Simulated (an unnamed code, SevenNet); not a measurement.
**How the volume per atom of rutile MgF2 moves with the method**

No measured value is used here.

| level (code) | value (Å³/atom) |
|---|---|
| SevenNet-0 | 11.29 |
| SevenNet-l3i5 | 11.29 |
| LDA (unnamed code) | ___ |
| PBE (unnamed code) | ___ |
| PBEsol (unnamed code) | 10.98 |
| PBE-D3(BJ) (unnamed code) | 11.13 |
| PBE-D4 (unnamed code) | 11.18 |
| rVV10 (unnamed code) | 11.16 |
| r²SCAN (unnamed code) | ___ |
| HSE06 (unnamed code) | 10.97 |

Question: Complete the blanks.

Answer: 
- LDA (unnamed code), value (Å³/atom): 10.42
- PBE (unnamed code), value (Å³/atom): 11.38
- r²SCAN (unnamed code), value (Å³/atom): 10.84

Cutoffs and k meshes differ between the levels. The unnamed code's density-functional and Hartree–Fock values are scalar-relativistic unless marked +SOC, with PAW data made under PBE.

Machine-learned potentials (SevenNet-0, SevenNet-l3i5) are trained on DFT data: a solid inside that data is no test of them.
